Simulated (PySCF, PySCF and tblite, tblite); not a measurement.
# C5H6O: telling isomers apart by computed NMR

Aim: see whether computed shieldings tell isomers of C5H6O apart.

Programs: PySCF 2.14.0 with density-fitted response routines of our own, and tblite 0.8.0. All values are computed, except where a source is named. Atoms count from 0 throughout.

## Step 1: The starting structure

12 atoms, charge 0, multiplicity 1; geometry from: MMFF94s geometry. This is the first candidate.

Bonds of the start (Å): C1–C2 1.34, C1–C5 1.43, C2–C3 1.52, C2–H7 1.07, C3–C4 1.50, C3–H8 1.10, C3–H9 1.09, C4–C5 1.34, C4–H10 1.08, C5–H11 1.08, O0–C1 1.37, O0–H6 0.96.

## Step 2: GFN2-xTB relaxation, isomer A, conformer 1

What the job is given:

```
{"job": {"xc": "GFN2-xTB", "basis": "xTB", "kind": "relax"}, "charge": 0, "multiplicity": 1}
O      2.282300     0.572100     0.237200
C      0.962800     0.253100     0.090500
C      0.413500    -0.967300     0.059200
C     -1.080900    -0.782700    -0.116900
C     -1.224500     0.705600    -0.137500
C     -0.022100     1.280700    -0.024200
H      2.775800    -0.251500     0.300600
H      0.913000    -1.909800     0.128200
H     -1.619000    -1.221100     0.740100
H     -1.434200    -1.244000    -1.036400
H     -2.163300     1.229900    -0.256100
H      0.197700     2.334200    -0.010800
```

Launch:

```console
$ OMP_NUM_THREADS=1 python ens_run.py task.json out
```

One launch serves the whole session.

The log of the run:

```text
step      E/eV     max force
  0    -483.99439    1.200
  1    -484.01732    0.392
  2    -484.02178    0.221
  3    -484.02659    0.252
  4    -484.03050    0.255
  5    -484.03220    0.094
  6    -484.03304    0.076
  7    -484.03346    0.084
  8    -484.03369    0.044
  9    -484.03381    0.030
 10    -484.03381    0.030
 11    -484.03386    0.022
 12    -484.03397    0.022
 13    -484.03400    0.017
 14    -484.03406    0.027
 15    -484.03411    0.020
 16    -484.03413    0.011
 17    -484.03414    0.011
 18    -484.03415    0.017
 19    -484.03417    0.014
 20    -484.03418    0.008
 21    -484.03418    0.003
```

Gain 0.040 eV; displacement 0.02 Å root mean square.

GFN2-xTB relaxation, isomer A, conformer 2:

What the job is given:

```
{"job": {"xc": "GFN2-xTB", "basis": "xTB", "kind": "relax"}, "charge": 0, "multiplicity": 1}
O      2.364900     0.151700     0.090400
C      0.997000     0.125100     0.032900
C      0.184300     1.163900     0.111400
C     -1.237700     0.677900     0.007800
C     -1.040400    -0.819100    -0.102000
C      0.266100    -1.108000    -0.093800
H      2.682800    -0.754600     0.017300
H      0.478400     2.203600     0.214100
H     -1.738900     1.073100    -0.862800
H     -1.808000     0.916600     0.923000
H     -1.845200    -1.535000    -0.201700
H      0.697900    -2.096000    -0.162600
```

The log of the run:

```text
step      E/eV     max force
  0    -483.94535    1.761
  1    -483.96945    1.376
  2    -483.98792    0.251
  3    -483.99190    0.210
  4    -483.99712    0.280
  5    -483.99921    0.185
  6    -484.00060    0.098
  7    -484.00166    0.107
  8    -484.00243    0.084
  9    -484.00276    0.042
 10    -484.00290    0.029
 11    -484.00290    0.029
 12    -484.00296    0.029
 13    -484.00314    0.024
 14    -484.00318    0.022
 15    -484.00332    0.020
 16    -484.00335    0.026
 17    -484.00338    0.017
 18    -484.00340    0.015
 19    -484.00343    0.013
 20    -484.00345    0.010
 21    -484.00345    0.005
 22    -484.00346    0.002
```

Gain 0.058 eV; displacement 0.03 Å root mean square.

## Step 3: Shieldings, isomer A, conformer 1: mPW1PW91/pcSseg-1 in methanol

What the job is given:

```
{"job": {"xc": "mPW1PW91", "basis": "pcSseg-1", "solvent": "methanol", "kind": "nmr", "pop": true}, "charge": 0, "multiplicity": 1}
O      2.297972     0.568670     0.237617
C      0.985163     0.254426     0.100503
C      0.401268    -0.955342     0.055009
C     -1.073244    -0.778643    -0.106859
C     -1.225330     0.706687    -0.144378
C     -0.027433     1.289090    -0.023385
H      2.816816    -0.240643     0.304982
H      0.879194    -1.915891     0.119562
H     -1.633245    -1.217469     0.722210
H     -1.444683    -1.242692    -1.023548
H     -2.176976     1.192967    -0.253977
H      0.201695     2.338153    -0.013763
```

The log of the run:

```text
coarse grid: 10240 points
cycle   1  E = -269.1221978675  dE =  1.062e+00  |g| = 5.860e-01  |ddm| = 3.214e+00
cycle   2  E = -269.1020214232  dE =  2.018e-02  |g| = 6.981e-01  |ddm| = 1.014e+00
cycle   3  E = -269.1896884487  dE = -8.767e-02  |g| = 7.733e-02  |ddm| = 5.740e-01
cycle   4  E = -269.1907005971  dE = -1.012e-03  |g| = 3.105e-02  |ddm| = 7.505e-02
cycle   5  E = -269.1909104607  dE = -2.099e-04  |g| = 7.518e-03  |ddm| = 2.888e-02
cycle   6  E = -269.1909212862  dE = -1.083e-05  |g| = 3.537e-03  |ddm| = 8.331e-03
cycle   7  E = -269.1909243793  dE = -3.093e-06  |g| = 2.231e-04  |ddm| = 2.923e-03
final grid: 99480 points
cycle   8  E = -269.2387013422  dE = -2.891e-05  |g| = 6.190e-03  |ddm| = 3.116e-02
cycle   9  E = -269.2386948649  dE =  6.477e-06  |g| = 8.581e-03  |ddm| = 1.107e-02
cycle  10  E = -269.2387098480  dE = -1.498e-05  |g| = 9.015e-04  |ddm| = 6.591e-03
cycle  11  E = -269.2387100140  dE = -1.660e-07  |g| = 1.575e-04  |ddm| = 8.013e-04
cycle  12  E = -269.2387100180  dE = -3.953e-09  |g| = 8.952e-05  |ddm| = 1.866e-04
cycle  13  E = -269.2387100199  dE = -1.917e-09  |g| = 1.580e-05  |ddm| = 7.497e-05
cycle  14  E = -269.2387100199  dE = -5.343e-11  |g| = 2.535e-06  |ddm| = 1.370e-05
converged SCF energy = -269.2387100199

GIAO shielding tensors (ppm)
atom      isotropic    diamagn.    paramagn.     s11        s22        s33       span
  0 O      228.458     388.957    -160.499    153.310    260.722    271.343    118.033
  1 C       19.042     252.485    -233.442    -75.607     45.483     87.250    162.857
  2 C       80.239     257.713    -177.474      5.278     86.043    149.396    144.118
  3 C      144.018     249.028    -105.010    132.212    145.417    154.425     22.213
  4 C       40.318     254.441    -214.123    -66.871     30.433    157.392    224.262
  5 C       50.792     251.482    -200.690    -49.337     59.623    142.089    191.426
  6 H       26.359      30.991      -4.633     18.587     24.623     35.865     17.278
  7 H       26.266      32.459      -6.194     24.012     26.764     28.021      4.009
  8 H       28.480      28.729      -0.248     23.975     26.421     35.045     11.070
  9 H       28.479      28.723      -0.244     23.974     26.419     35.043     11.069
 10 H       24.829      30.788      -5.959     23.826     24.858     25.804      1.978
 11 H       25.112      30.686      -5.574     23.745     24.470     27.120      3.375
```

Wall time 20 s (1 thread of Arm Neoverse N1, shared host).

This run: HOMO -6.09 eV, LUMO -0.36 eV; dipole 1.85 D.

## Step 4: Single-point energy, isomer A, conformer 1: B3LYP/def2-SVP in methanol

Changed since step 3:

```diff
@@ -1,2 +1,2 @@
-{"job": {"xc": "mPW1PW91", "basis": "pcSseg-1", "solvent": "methanol", "kind": "nmr", "pop": true}, "charge": 0, "multiplicity": 1}
+{"job": {"xc": "B3LYP", "basis": "def2-SVP", "solvent": "methanol", "kind": "sp"}, "charge": 0, "multiplicity": 1}
 O      2.297972     0.568670     0.237617
```

The log of the run:

```text
coarse grid: 10240 points
cycle   1  E = -268.9964064075  dE =  9.766e-01  |g| = 6.237e-01  |ddm| = 3.952e+00
cycle   2  E = -268.9553392443  dE =  4.107e-02  |g| = 7.942e-01  |ddm| = 1.437e+00
cycle   3  E = -269.0759278474  dE = -1.206e-01  |g| = 9.241e-02  |ddm| = 8.339e-01
cycle   4  E = -269.0775635730  dE = -1.636e-03  |g| = 3.360e-02  |ddm| = 1.111e-01
cycle   5  E = -269.0778105178  dE = -2.469e-04  |g| = 1.073e-02  |ddm| = 4.014e-02
cycle   6  E = -269.0778374043  dE = -2.689e-05  |g| = 3.452e-03  |ddm| = 1.391e-02
cycle   7  E = -269.0778404507  dE = -3.046e-06  |g| = 3.091e-04  |ddm| = 3.716e-03
final grid: 99480 points
cycle   8  E = -269.1349923771  dE = -3.351e-05  |g| = 4.826e-03  |ddm| = 3.798e-02
cycle   9  E = -269.1349897715  dE =  2.606e-06  |g| = 5.937e-03  |ddm| = 1.080e-02
cycle  10  E = -269.1349985662  dE = -8.795e-06  |g| = 8.544e-04  |ddm| = 6.097e-03
cycle  11  E = -269.1349987056  dE = -1.393e-07  |g| = 1.486e-04  |ddm| = 9.185e-04
cycle  12  E = -269.1349987094  dE = -3.838e-09  |g| = 7.204e-05  |ddm| = 2.125e-04
cycle  13  E = -269.1349987107  dE = -1.269e-09  |g| = 1.603e-05  |ddm| = 8.187e-05
cycle  14  E = -269.1349987107  dE = -6.031e-11  |g| = 3.250e-06  |ddm| = 1.768e-05
converged SCF energy = -269.1349987107
```

It took 8.2 s on 1 thread of Arm Neoverse N1, shared host.

This run: HOMO -5.66 eV, LUMO -0.34 eV; dipole 1.68 D.

## Step 5: Shieldings, isomer A, conformer 2: mPW1PW91/pcSseg-1 in methanol

What the job is given:

```
{"job": {"xc": "mPW1PW91", "basis": "pcSseg-1", "solvent": "methanol", "kind": "nmr", "pop": false}, "charge": 0, "multiplicity": 1}
O      2.378704     0.157944     0.090364
C      1.021288     0.107564     0.041512
C      0.182220     1.155788     0.107777
C     -1.223275     0.659791     0.016243
C     -1.050950    -0.817145    -0.109405
C      0.252688    -1.118146    -0.093289
H      2.730147    -0.736586     0.020775
H      0.447306     2.189466     0.208844
H     -1.748199     1.076203    -0.846423
H     -1.807954     0.921395     0.900937
H     -1.876288    -1.499304    -0.197250
H      0.695512    -2.097657    -0.166111
```

The log of the run:

```text
coarse grid: 10240 points
cycle   1  E = -269.1196326582  dE =  1.064e+00  |g| = 5.935e-01  |ddm| = 3.222e+00
cycle   2  E = -269.0969396749  dE =  2.269e-02  |g| = 7.130e-01  |ddm| = 9.808e-01
cycle   3  E = -269.1887214222  dE = -9.178e-02  |g| = 7.861e-02  |ddm| = 5.561e-01
cycle   4  E = -269.1898242260  dE = -1.103e-03  |g| = 2.892e-02  |ddm| = 7.508e-02
cycle   5  E = -269.1900097626  dE = -1.855e-04  |g| = 6.881e-03  |ddm| = 2.668e-02
cycle   6  E = -269.1900182003  dE = -8.438e-06  |g| = 3.521e-03  |ddm| = 7.522e-03
cycle   7  E = -269.1900212738  dE = -3.073e-06  |g| = 2.228e-04  |ddm| = 2.816e-03
final grid: 99480 points
cycle   8  E = -269.2374914351  dE = -3.112e-05  |g| = 5.438e-03  |ddm| = 3.039e-02
cycle   9  E = -269.2374869672  dE =  4.468e-06  |g| = 7.380e-03  |ddm| = 1.004e-02
cycle  10  E = -269.2374981594  dE = -1.119e-05  |g| = 7.489e-04  |ddm| = 5.571e-03
cycle  11  E = -269.2374982661  dE = -1.067e-07  |g| = 1.534e-04  |ddm| = 6.527e-04
cycle  12  E = -269.2374982699  dE = -3.837e-09  |g| = 8.100e-05  |ddm| = 1.741e-04
cycle  13  E = -269.2374982715  dE = -1.578e-09  |g| = 1.526e-05  |ddm| = 7.067e-05
cycle  14  E = -269.2374982715  dE = -5.656e-11  |g| = 1.850e-06  |ddm| = 1.375e-05
converged SCF energy = -269.2374982715

GIAO shielding tensors (ppm)
atom      isotropic    diamagn.    paramagn.     s11        s22        s33       span
  0 O      230.555     389.522    -158.966    165.446    255.522    270.699    105.253
  1 C       20.368     253.495    -233.127    -71.096     44.017     88.183    159.279
  2 C       80.817     253.606    -172.789      5.695     82.010    154.745    149.050
  3 C      143.286     248.589    -105.302    131.645    144.016    154.198     22.553
  4 C       40.601     255.195    -214.594    -67.548     30.713    158.637    226.185
  5 C       49.335     255.495    -206.160    -48.567     62.005    134.566    183.133
  6 H       26.682      31.067      -4.384     18.584     24.728     36.735     18.151
  7 H       26.291      31.283      -4.993     24.051     26.624     28.197      4.146
  8 H       28.425      28.470      -0.045     23.928     26.350     34.995     11.067
  9 H       28.425      28.475      -0.050     23.928     26.355     34.992     11.065
 10 H       24.834      31.152      -6.318     23.896     24.767     25.838      1.942
 11 H       25.155      31.845      -6.690     23.747     24.397     27.321      3.573
```

Wall time 18 s (1 thread of Arm Neoverse N1, shared host).

Key values: HOMO -6.07 eV, LUMO -0.39 eV; dipole 2.17 D.

## Step 6: Single-point energy, isomer A, conformer 2: B3LYP/def2-SVP in methanol

Changed since step 5:

```diff
@@ -1,2 +1,2 @@
-{"job": {"xc": "mPW1PW91", "basis": "pcSseg-1", "solvent": "methanol", "kind": "nmr", "pop": false}, "charge": 0, "multiplicity": 1}
+{"job": {"xc": "B3LYP", "basis": "def2-SVP", "solvent": "methanol", "kind": "sp"}, "charge": 0, "multiplicity": 1}
 O      2.378704     0.157944     0.090364
```

The log of the run:

```text
coarse grid: 10240 points
cycle   1  E = -268.9933968221  dE =  9.787e-01  |g| = 6.311e-01  |ddm| = 3.948e+00
cycle   2  E = -268.9491599533  dE =  4.424e-02  |g| = 8.094e-01  |ddm| = 1.374e+00
cycle   3  E = -269.0747418094  dE = -1.256e-01  |g| = 9.259e-02  |ddm| = 7.935e-01
cycle   4  E = -269.0764434942  dE = -1.702e-03  |g| = 3.096e-02  |ddm| = 1.082e-01
cycle   5  E = -269.0766553732  dE = -2.119e-04  |g| = 9.901e-03  |ddm| = 3.642e-02
cycle   6  E = -269.0766771566  dE = -2.178e-05  |g| = 3.710e-03  |ddm| = 1.289e-02
cycle   7  E = -269.0766807038  dE = -3.547e-06  |g| = 3.007e-04  |ddm| = 3.964e-03
final grid: 99480 points
cycle   8  E = -269.1337546698  dE = -3.678e-05  |g| = 4.122e-03  |ddm| = 3.626e-02
cycle   9  E = -269.1337533749  dE =  1.295e-06  |g| = 4.806e-03  |ddm| = 9.296e-03
cycle  10  E = -269.1337593791  dE = -6.004e-06  |g| = 5.864e-04  |ddm| = 5.010e-03
cycle  11  E = -269.1337594370  dE = -5.796e-08  |g| = 1.635e-04  |ddm| = 6.253e-04
cycle  12  E = -269.1337594416  dE = -4.540e-09  |g| = 5.026e-05  |ddm| = 1.804e-04
cycle  13  E = -269.1337594421  dE = -5.630e-10  |g| = 1.826e-05  |ddm| = 6.591e-05
converged SCF energy = -269.1337594421
```

It took 7.7 s on 1 thread of Arm Neoverse N1, shared host.

In short: HOMO -5.64 eV, LUMO -0.37 eV; dipole 2.07 D.

## Step 7: Averages, isomer A: properties at mPW1PW91/pcSseg-1 in methanol

What the job is given:

```
{"job": {"study": "conf", "smiles": "OC1=CCC=C1", "search": {"seed": 2379, "n_embed": 60, "ff_keep": 14, "window": 2.5, "nmax": 6, "temps": [250, 298.15, 350], "t_ref": 298.15, "order": 0.0005}, "level": {"nmr": {"xc": "mPW1PW91", "basis": "pcSseg-1", "solvent": "methanol"}, "sp": {"xc": "B3LYP", "basis": "def2-SVP", "solvent": "methanol"}}, "kind": "conf"}, "charge": 0, "multiplicity": 1}
O      2.297972     0.568670     0.237617
C      0.985163     0.254426     0.100503
C      0.401268    -0.955342     0.055009
C     -1.073244    -0.778643    -0.106859
C     -1.225330     0.706687    -0.144378
C     -0.027433     1.289090    -0.023385
H      2.816816    -0.240643     0.304982
H      0.879194    -1.915891     0.119562
H     -1.633245    -1.217469     0.722210
H     -1.444683    -1.242692    -1.023548
H     -2.176976     1.192967    -0.253977
H      0.201695     2.338153    -0.013763
```

The log of the run:

```text
conformer  sym    E(xTB)   E(DFT)   G(298.15 K)  weight  dipole/D
    1     Cs      0.000    0.000    0.000   0.7238    1.684
    2     Cs      0.709    0.757    0.571   0.2762    2.065

mean shielding (ppm) by class
class atoms           250 K   298.15 K      350 K
  0 O  0            228.952    229.037     229.11
  1 C  1             19.354     19.408     19.454
  2 C  2             80.375     80.398     80.418
  3 C  3            143.846    143.816     143.79
  4 C  4             40.385     40.396     40.406
  5 C  5             50.449     50.389     50.339
  6 H  6             26.435     26.448     26.459
  7 H  7             26.271     26.272     26.273
  8 H  8,9           28.467     28.464     28.463
  9 H  10             24.83      24.83      24.83
 10 H  11            25.122     25.124     25.125
```

The search (ETKDG, MMFF94s, GFN2-xTB) embedded 60 structures, kept 2 distinct ones after the force field and 2 after xTB; 2 were carried on (window 2.5 kcal/mol at the search's own energies). Energies: B3LYP/def2-SVP in methanol with D3(BJ).

The conformers at 298 K:

```
no.  group  mirror pair  ΔE xTB  ΔE DFT    ΔG  weight (%)  μ (D)  H6–O0–C1–C2 (°)     A, B, C (GHz)
  1     Cs           no    0.00    0.00  0.00        72.4   1.68                0  8.32, 3.45, 2.48
  2     Cs           no    0.71    0.76  0.57        27.6   2.06             -180  8.32, 3.44, 2.47
```

Energies in kcal/mol. ΔG holds xTB vibrations and rotation, symmetry numbers and mirror pairs.

Weights (%) by temperature:

```
no.  250 K  298 K  350 K
  1   76.5   72.4   68.9
  2   23.5   27.6   31.1
```

Other ways of weighting, at the same temperature:

```
                                  scheme    1   2  mean μ (D)
                         DFT free energy   72  28        1.79
            DFT energy, symmetry counted   78  22        1.77
                        DFT energy alone   78  22        1.77
            xTB energy, symmetry counted   77  23        1.77
                         xTB free energy   71  29        1.80
                   lowest conformer only  100   0        1.68
                           equal weights   50  50        1.87
conformers found from three starts alone  100   0        1.68
```

Shifts against references run at the same level (1H TMS 31.74, 13C TMS 187.0 ppm of shielding), by class of atoms, at 298 K:

```
 atoms                                                  environment      no. 1      no. 2    average
    C1                                 alkene carbon bearing oxygen      167.9      166.6      167.6
    C4                                                    alkene CH      146.7      146.4      146.6
    C5                                                    alkene CH      136.2      137.7      136.6
    C2                β carbon of an enol-ether or enamine type C=C      106.7      106.2      106.6
    C3                                              allylic sp3 CH2       43.0       43.7       43.2
   H10                                     hydrogen on an alkene CH       6.91       6.91       6.91
   H11                                     hydrogen on an alkene CH       6.63       6.58       6.62
    H7  hydrogen on a β carbon of an enol-ether or enamine type C=C       5.47       5.45       5.47
    H6                                   hydrogen on an enol oxygen       5.38       5.06       5.29
H8, H9                               hydrogen on an allylic sp3 CH2       3.26       3.31       3.28
    O0                                                  enol oxygen  228.5 (σ)  230.6 (σ)  229.0 (σ)
```

Effective distances for nuclear Overhauser effects, ⟨r⁻⁶⟩^(−1/6) over all pairs of two classes (Å): H10···H11 2.65; H8···H10 2.66; H7···H8 2.68; H6···H7 2.69; H6···H11 2.94.

## Step 8: GFN2-xTB relaxation, isomer B, conformer 1

What the job is given:

```
{"job": {"xc": "GFN2-xTB", "basis": "xTB", "kind": "relax"}, "charge": 0, "multiplicity": 1}
O     -1.779000     0.715200     0.691500
C     -0.934300     0.303300    -0.356200
C     -0.432600    -1.094600    -0.071700
C      0.890700    -1.076300     0.063500
C      1.377000     0.262700    -0.062600
C      0.339000     1.085200    -0.307200
H     -1.282100     0.626000     1.514300
H     -1.427700     0.383700    -1.309000
H     -1.076500    -1.961300    -0.018400
H      1.514200    -1.941300     0.274600
H      2.413800     0.546800     0.006200
H      0.398700     2.149900    -0.451100
```

The log of the run:

```text
step      E/eV     max force
  0    -483.39538    1.408
  1    -483.45056    0.677
  2    -483.46512    0.450
  3    -483.47643    0.333
  4    -483.48548    0.267
  5    -483.48913    0.249
  6    -483.49529    0.218
  7    -483.49839    0.170
  8    -483.50079    0.151
  9    -483.50233    0.130
 10    -483.50397    0.153
 11    -483.50608    0.172
 12    -483.50866    0.160
 13    -483.51132    0.159
 14    -483.51399    0.134
 15    -483.51662    0.150
 16    -483.51891    0.115
 17    -483.52056    0.107
 18    -483.52190    0.115
 19    -483.52361    0.126
 20    -483.52598    0.158
 21    -483.52836    0.152
 22    -483.53008    0.100
 23    -483.53112    0.078
 24    -483.53187    0.083
 25    -483.53258    0.062
 26    -483.53301    0.046
 27    -483.53321    0.031
 28    -483.53321    0.031
 29    -483.53329    0.025
 30    -483.53346    0.020
 31    -483.53348    0.020
 32    -483.53352    0.020
 33    -483.53355    0.015
 34    -483.53356    0.008
 35    -483.53357    0.006
 36    -483.53357    0.007
 37    -483.53357    0.003
 38    -483.53358    0.003
```

Gain 0.138 eV; displacement 0.14 Å root mean square.

(Part 1 of 4 ends here.)
